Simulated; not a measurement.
# SiN, doublet: the ladder up to full CI

Geometry: that of the SiN, quartet, kept fixed.

| atom | x (Å) | y (Å) | z (Å) |
| --- | --- | --- | --- |
| Si | 0.0000 | 0.0000 | 0.0000 |
| N | 0.0000 | 0.0000 | 1.8891 |

Basis 6-31G. Correlated methods freeze the noble-gas cores, which leaves 9 electrons in 16 orbitals. R marks a restricted (for open shells ROHF) determinant, U an unrestricted one. Active spaces: valence = (9e, 8o) chosen from the atoms' valence shells.

Full CI is exact within this basis and frozen core; it isn't the basis-set limit. The frozen core follows each run's orbitals, which can shift R against U totals by a few meV.

Coupled cluster chose its determinant by a search with trial CCSD, here up to 1.04 eV above the lowest Hartree–Fock solution of its kind.

```
UHF ⟨S²⟩                          : 1.564
T1 diagnostic (RCCSD)             : 0.0803
largest doubles amplitude (RCCSD) : 0.174
T1 diagnostic (UCCSD)             : 0.1117
```

```
                    level  E − E(full CI) (kcal/mol)  share of correlation (%)  wall time
                     RHF†                     119.14                         –          –
                     UHF†                      89.13                         –          –
                    UMP2†                      33.20                         –          –
                    RCCSD                      12.35                     91.36          –
                   UCCSD†                       6.47                         –          –
                 RCCSD(T)                       1.96                     98.63      1.5 s
                UCCSD(T)†                       3.14                         –      2.6 s
                 BCCD(T)*                       3.05                     97.87      1.8 s
                   RCCSDT                       1.80                     98.74          –
                  UCCSDT†                       1.87                         –          –
                RCCSDT(Q)                       0.49                     99.66      4.7 s
               UCCSDT(Q)†                       0.89                         –        6 s
                  RCCSDTQ                       0.41                     99.72       33 s
                 UCCSDTQ†                       1.20                         –       37 s
  CASSCF (valence space)†                      37.78                         –          –
  NEVPT2 (valence space)†                      10.33                         –      2.4 s
  MRCISD (valence space)†                       2.78                         –          –
MRCISD+Q (valence space)†                       1.74                         –      3.1 s
```

An asterisk marks runs whose energy the program itself flagged as in doubt. A dagger marks rows that describe another state than the reference (another or a broken symmetry, a higher spin or other natural occupations), so the difference holds a gap between states beside the method's error.

The correlation energy at full CI, counted from the determinant under the R cluster runs, is -6.204 eV. That run took 37 s on 1 thread of Arm Neoverse V2, shared host over 1,989,600 determinants.

Run but not shown, since their state, orbitals or frozen core can't be matched to the reference's or they repeat it: RMP2, CISD, CISDTQ.

Times hold each run's SCF and search for its determinant on a shared host, so for small cases they say little of a method's own cost; they ran on 1 thread of Arm Neoverse V2.

The full-CI state has the irrep A1 of C2v, in the program's axes (one component, if the state is degenerate).

Natural occupations of full CI about the gap: 1.977 1.913 1.815 1.815 1.017 0.186 0.186 0.047 0.011 0.009; effectively unpaired electrons, Σ n²(2−n)², 1.49.
